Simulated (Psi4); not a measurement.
# BCl2 (SMILES Cl[B]Cl) at UTPSS/aug-cc-pVDZ (sweep point 4)

What is the vertical ionisation energy of BCl2 at UTPSS/aug-cc-pVDZ (sweep point 4)? 

The results are computed with Psi4 1.11.

## (1) Starting point

BCl2: 3 atoms, total charge 0, spin state doublet. SMILES: `Cl[B]Cl`. The shape is that of a PBE0-D4/def2-TZVP optimisation.

Bond lengths: Cl1–B2 1.720 Å, B2–Cl3 1.720 Å. Angles: Cl1–B2–Cl3 125.4°.

## (2) A single-point energy at UTPSS/aug-cc-pVDZ (sweep point 4)

bcl2.in reads:

```
memory 1600 mb

molecule {
  0 2
  Cl     0.371500    -1.525600     0.030000
  B     -0.463900    -0.050300    -0.256900
  Cl     0.081500     1.511100     0.213700
  symmetry c1
}

set {
  reference uks
  puream true
  scf_type pk
  dft_radial_points 99
  dft_spherical_points 590
  maxiter 150
}

energy("tpss/aug-cc-pVDZ")
print_variables()
```

On the command line:

```
$ psi4 bcl2.in bcl2.out -n 1
```

bcl2.out:

```text
[...]
  Running in c1 symmetry.
[...]
  Nuclear repulsion =  102.359078461763858
[...]
  Multiplicity = 2
[...]
  Nalpha       = 20
  Nbeta        = 19
[...]
    Number of basis functions: 77
[...]
   @UKS iter   1:  -945.21904265499722    1.78954e-03   4.84925e-03 ADIIS/DIIS
[...]
   @UKS iter   8:  -945.31447754781095   -1.85756e-07   7.92775e-07 DIIS
[...]
   @S^2 Observed:                7.535486406E-01
[...]
    Orbital Energies [Eh]
    ---------------------
    Alpha Occupied:
       1A   -101.039661     2A   -101.039650     3A     -9.278926
       4A     -9.278901     5A     -7.056391     6A     -7.056380
       7A     -7.050496     8A     -7.050485     9A     -7.048695
      10A     -7.048683    11A     -6.717515    12A     -0.829965
      13A     -0.800000    14A     -0.484885    15A     -0.415761
      16A     -0.365527    17A     -0.364552    18A     -0.321444
      19A     -0.308883    20A     -0.197459
    Alpha Virtual:
      21A     -0.104190    22A     -0.004252    23A      0.012646
      24A      0.017329    25A      0.022303    26A      0.032667
[...]
  @UKS Final Energy:  -945.31447754781095
   => Energetics <=
    Nuclear Repulsion Energy =            102.3590784617638576
    One-Electron Energy =               -1506.8515710473941454
    Two-Electron Energy =                 519.7744684209451407
    DFT Exchange-Correlation Energy =     -60.5964533831257910
    Empirical Dispersion Energy =           0.0000000000000000
    VV10 Nonlocal Energy =                  0.0000000000000000
    Total Energy =                       -945.3144775478109523
[...]
 Multipole Moments:
 ------------------------------------------------------------------------------------
     Multipole            Electronic (a.u.)      Nuclear  (a.u.)        Total (a.u.)
 ------------------------------------------------------------------------------------
 L = 1.  Multiply by 2.5417464519 to convert [e a0] to [Debye]
 Dipole X            :         -0.3348103            0.4527417            0.1179314
 Dipole Y            :         -0.0184810            0.0248715            0.0063904
 Dipole Z            :         -0.0000000           -0.0000000           -0.0000000
 Magnitude           :                                                    0.1181044
[...]
```

Run time: 24 s. Hardware: 1 thread of Intel Xeon Platinum 8488C (Sapphire Rapids), shared host; peak memory 0.81 GiB.

## (3) The singlet cation, same level

input.dat reads:

```
memory 1600 MB

molecule {
  1 1
  Cl     0.371500    -1.525600     0.030000
  B     -0.463900    -0.050300    -0.256900
  Cl     0.081500     1.511100     0.213700
  symmetry c1
}

set basis aug-cc-pVDZ
set puream true
set scf_type pk
set dft_radial_points 99
set dft_spherical_points 590

e, wfn = energy('tpss', return_wfn=True)
```

On the command line:

```
$ psi4 -i input.dat -o output.dat -n 1
```

output.dat:

```text
[...]
  Running in c1 symmetry.
[...]
  Nuclear repulsion =  102.359078461763858
[...]
  Multiplicity = 1
[...]
  Nalpha       = 19
  Nbeta        = 19
[...]
    Number of basis functions: 77
[...]
   @RKS iter   1:  -944.97065808726825    2.50174e-01   2.63045e-03 ADIIS/DIIS
[...]
   @RKS iter   7:  -944.99310414396086   -4.65830e-08   5.03918e-07 DIIS
[...]
    Orbital Energies [Eh]
    ---------------------
    Doubly Occupied:
       1A   -101.313997     2A   -101.313995     3A     -9.549180
       4A     -9.549158     5A     -7.328461     6A     -7.328460
       7A     -7.319651     8A     -7.319650     9A     -7.318966
      10A     -7.318965    11A     -7.044972    12A     -1.086057
      13A     -1.055877    14A     -0.737410    15A     -0.673462
      16A     -0.612096    17A     -0.610613    18A     -0.564303
      19A     -0.553273
[...]
  @RKS Final Energy:  -944.99310414396086
   => Energetics <=
    Nuclear Repulsion Energy =            102.3590784617638576
    One-Electron Energy =               -1496.4922194079945257
    Two-Electron Energy =                 509.3800335736746092
    DFT Exchange-Correlation Energy =     -60.2399967714047548
    Empirical Dispersion Energy =           0.0000000000000000
    VV10 Nonlocal Energy =                  0.0000000000000000
    Total Energy =                       -944.9931041439608634
[...]
 Multipole Moments:
 ------------------------------------------------------------------------------------
     Multipole            Electronic (a.u.)      Nuclear  (a.u.)        Total (a.u.)
 ------------------------------------------------------------------------------------
 L = 1.  Multiply by 2.5417464519 to convert [e a0] to [Debye]
 Dipole X            :         -1.0455495            0.4527417           -0.5928078
 Dipole Y            :         -0.0575897            0.0248715           -0.0327182
 Dipole Z            :          0.0000000           -0.0000000            0.0000000
 Magnitude           :                                                    0.5937100
[...]
```

Run time: 17 s. Hardware: 1 thread of Intel Xeon Platinum 8488C (Sapphire Rapids), shared host; peak memory 0.83 GiB.

## (4) Outcome

At UTPSS/aug-cc-pVDZ (sweep point 4):

| quantity | value |
| --- | --- |
| doublet BCl2: total energy | -945.31448 Eh |
| doublet BCl2: dipole moment | 0.30 D |
| doublet BCl2: HOMO energy (highest over α and β) | -5.37 eV |
| doublet BCl2: LUMO energy (lowest over α and β) | -2.99 eV |
| doublet BCl2: ⟨S²⟩ | 0.754 |
| singlet cation: total energy | -944.99310 Eh |
| singlet cation: HOMO energy | -15.06 eV |
| singlet cation: LUMO energy | -11.82 eV |
| singlet cation: HOMO–LUMO gap | 3.23 eV |
| vertical ionisation energy (to the singlet cation) | 8.745 eV |

**Reading.** Removing an electron at fixed nuclei costs 8.75 eV (202 kcal/mol). Only the singlet of the ionised species was computed; a triplet could lie lower.
